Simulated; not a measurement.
Breaking the C1–Si2 bond in CH6Si (SMILES C[SiH3]) (multiplicity 1 held, fragments rigid). Energies count from the point at 1.876 Å.
Geometry at that point (charge 0, multiplicity 1):
```xyz
8

C     -1.23649    -0.11630     0.01880
Si     0.63119     0.05937    -0.00960
H     -1.68363     0.59556     0.71505
H     -1.52802    -1.12126     0.32947
H     -1.65960     0.06753    -0.97046
H      1.02085     1.42678    -0.43242
H      1.23270    -0.91039    -0.95733
H      1.19998    -0.19156     1.33724
```

Signs of static correlation in cc-pV(T+d)Z, with CASSCF(2,2), from runs.

| R (Å) | T1 of restricted CCSD | ⟨S²⟩ of UHF | largest double amplitude of restricted CCSD | weight of the CASSCF reference in MRCISD | CASSCF natural occupations |
|---|---|---|---|---|---|
| 1.501 | 0.009 | 0.000 | 0.023 | 0.897 | 1.99 0.01 |
| 1.689 | 0.010 | 0.000 | 0.026 | 0.896 | 1.99 0.01 |
| 1.876 | 0.010 | 0.000 | 0.028 | 0.895 | 1.98 0.02 |
| 2.064 | 0.010 | 0.000 | 0.031 | 0.894 | 1.97 0.03 |
| 2.251 | 0.010 | 0.000 | 0.035 | 0.894 | 1.96 0.04 |
| 2.533 | 0.011 | 0.000 | 0.092 | 0.893 | 1.92 0.08 |
| 2.814 | 0.013 | ? | ? | 0.893 | 1.85 0.15 |
| 3.283 | 0.019 | 0.859 | 0.287 | 0.893 | 1.66 0.34 |
| 3.752 | 0.026 | 0.966 | 0.424 | 0.894 | 1.43 0.57 |
| 4.315 | 0.032 | 1.001 | 0.571 | 0.894 | 1.23 0.77 |
| 5.066 | 0.035 | 1.011 | 0.699 | 0.894 | 1.09 0.91 |
| 6.004 | 0.033 | 1.012 | 0.771 | 0.894 | 1.02 0.98 |

**Question.** Fill in the missing entries.

**Answer.** 
- 2.814, ⟨S²⟩ of UHF: 0.498
- 2.814, largest double amplitude of restricted CCSD: 0.161

Doubts at one or more of the structures used: a restricted determinant that unrestricted orbitals would lower (R-CCSD(T)/cc-pV(T+d)Z); other coupled-cluster roots lie near (R-CCSD(T)/cc-pV(T+d)Z); a spin-contaminated determinant (U-CCSD(T)/cc-pV(T+d)Z); T1 above 0.05 (U-CCSD(T)/cc-pV(T+d)Z); the program's own flag: other amplitudes (U-CCSD(T)/cc-pV(T+d)Z).
